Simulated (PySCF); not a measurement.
# doublet CH5FSi−: levels of theory compared

Aim: a comparison of 5 runs (U-r2SCAN/6-311+G**, U-revPBE/6-311+G**, U-wB97X/6-311+G**, UBLYP/6-311+G**, UCAM-B3LYP/6-311+G**) of doublet CH5FSi−. Input form: a Python script.

The calculation is run with PySCF 2.14.0.

1 further run of the same task is left out (it didn't finish).

## Step 1: The system as given

CH5FSi− has 8 atoms, charge -1, and is taken as a doublet. As SMILES of the parent species, `C[SiH2]F`. The coordinates come from a PBE0-D4/def2-TZVP relaxation. That shape belongs to the parent species and isn't relaxed for this state.

Bond lengths: C1–Si2 1.853 Å, Si2–F3 1.604 Å, C1–H4 1.092 Å, C1–H5 1.094 Å, C1–H6 1.092 Å, Si2–H7 1.485 Å, Si2–H8 1.485 Å. Some angles: C1–Si2–F3 109.4°, C1–Si2–H7 111.5°, C1–Si2–H8 111.5°, F3–Si2–H7 107.3°, F3–Si2–H8 107.3°, Si2–C1–H4 111.0°, Si2–C1–H5 110.1°, Si2–C1–H6 111.1°, H7–Si2–H8 109.7°, H4–C1–H5 108.1°.

## Step 2: A single-point energy at U-r2SCAN/6-311+G(d,p) (run 1)

Input file job.py:

```python
from pyscf import gto, dft

mol = gto.Mole()
mol.atom = '''
C     -0.985303     1.323375    -0.825810
Si     0.847353    -1.213204     0.746820
F      3.678352    -1.227566    -0.337883
H     -1.062782     1.025176    -2.866904
H     -2.922839     1.347753    -0.106770
H     -0.145887     3.175307    -0.469408
H      1.017995    -0.795197     3.516213
H     -0.252656    -3.743925     0.238105
'''
mol.max_memory = 1860
mol.basis = '6-311+g**'
mol.spin = 1
mol.verbose = 3
mol.unit = 'bohr'
mol.charge = -1
mol.build()

mf = dft.UKS(mol)
mf.xc = 'r2scan'
mf.grids.level = 5
mf.conv_tol = 1e-10
mf.kernel()
if not mf.converged:
    mf = mf.newton().run(mf.mo_coeff, mf.mo_occ)

energy = mf.e_tot
print('E(%s) = %.9f' % ('R2SCAN', energy))
```

The run is started by

```bash
$ OMP_NUM_THREADS=1 python job.py
```

Log:

```text
WARN: HOMO -0.0420212636519783 >= LUMO -0.0420212636519795

converged SCF energy = -430.427215117986  <S^2> = 0.75045992  2S+1 = 2.0004599
E(R2SCAN) = -430.427215118
```

It took 2.3 min on 1 thread of Arm Neoverse V1, shared host; peak memory 0.58 GiB.

## Step 3: A single-point energy at U-revPBE/6-311+G(d,p) (run 2)

Input file input.py:

```python
from pyscf import gto, dft

system = gto.M(
    atom='''
C     -0.985303     1.323375    -0.825810
Si     0.847353    -1.213204     0.746820
F      3.678352    -1.227566    -0.337883
H     -1.062782     1.025176    -2.866904
H     -2.922839     1.347753    -0.106770
H     -0.145887     3.175307    -0.469408
H      1.017995    -0.795197     3.516213
H     -0.252656    -3.743925     0.238105
''',
    charge=-1,
    spin=1,
    verbose=3,
    unit='bohr',
    basis='6-311+g**',
    max_memory=1860,
)

mf = dft.UKS(system)
mf.xc = 'revpbe'
mf.grids.level = 5
mf.conv_tol = 1e-10
mf.kernel()
if not mf.converged:
    mf = mf.newton().run(mf.mo_coeff, mf.mo_occ)

energy = mf.e_tot
print('E(%s) = %.9f' % ('REVPBE', energy))
```

The run is started by

```bash
$ OMP_NUM_THREADS=1 python input.py
```

Log:

```text
WARN: HOMO -0.0493041392548495 >= LUMO -0.0493041392548468

converged SCF energy = -430.414182055278  <S^2> = 0.75009829  2S+1 = 2.0000983
E(REVPBE) = -430.414182055
```

It took 48 s on 1 thread of Arm Neoverse V1, shared host; peak memory 0.55 GiB.

Runs 3 to 4 aren't shown in full; the table further down has their settings and results.

## Step 4: The energy at UCAM-B3LYP/6-311+G(d,p) (run 5)

Input file calc.py:

```python
from pyscf import gto, dft

system = gto.Mole()
system.atom = '''
C   -0.521400   0.700300  -0.437000
Si   0.448400  -0.642000   0.395200
F    1.946500  -0.649600  -0.178800
H   -0.562400   0.542500  -1.517100
H   -1.546700   0.713200  -0.056500
H   -0.077200   1.680300  -0.248400
H    0.538700  -0.420800   1.860700
H   -0.133700  -1.981200   0.126000
'''
system.max_memory = 1860
system.charge = -1
system.basis = '6-311+g**'
system.verbose = 3
system.spin = 1
system.build()

mf = dft.UKS(system, xc='cam-b3lyp')
mf.grids.level = 5
mf.conv_tol = 1e-10
mf.kernel()
if not mf.converged:
    mf = mf.newton().run(mf.mo_coeff, mf.mo_occ)

e_final = mf.e_tot
print('E = %.10f Eh' % e_final)
```

The run is started by

```bash
$ OMP_NUM_THREADS=1 python calc.py
```

Log:

```text
WARN: HOMO -0.00854483800269328 >= LUMO -0.00854483800269316

converged SCF energy = -430.470284197418  <S^2> = 0.75030892  2S+1 = 2.0003089
E = -430.4702841974 Eh
```

Run time: 3.5 min. Hardware: 1 thread of Arm Neoverse V1, shared host; peak memory 0.54 GiB.

## Step 5: Overview of the runs

```csv
run,level,energy (Eh),HOMO energy (eV),LUMO energy (eV),⟨S²⟩,wall time
1,U-r2SCAN/6-311+G**,-430.427215,2.35,2.89,0.750,2.3 min
2,U-revPBE/6-311+G**,-430.414182,2.35,2.68,0.750,48 s
3,U-wB97X/6-311+G**,-430.461455,1.66,4.32,0.751,3.4 min
4,UBLYP/6-311+G**,-430.485079,2.51,2.81,0.750,63 s
5,UCAM-B3LYP/6-311+G**,-430.470284,1.98,3.56,0.750,3.5 min
```

## Step 6: Summary of results

```
                                 quantity          value
                      run 5: total energy  -430.47028 Eh
run 5: HOMO energy (highest over α and β)        1.98 eV
 run 5: LUMO energy (lowest over α and β)        3.56 eV
                              run 5: ⟨S²⟩          0.750
```

In words: Totals of different functionals can't be ranked against each other. In runs 1, 2, 3, 4, 5 the HOMO lies above zero, so the outermost electron may be held by the basis alone. All runs together took 11 min, the longest 3.5 min.
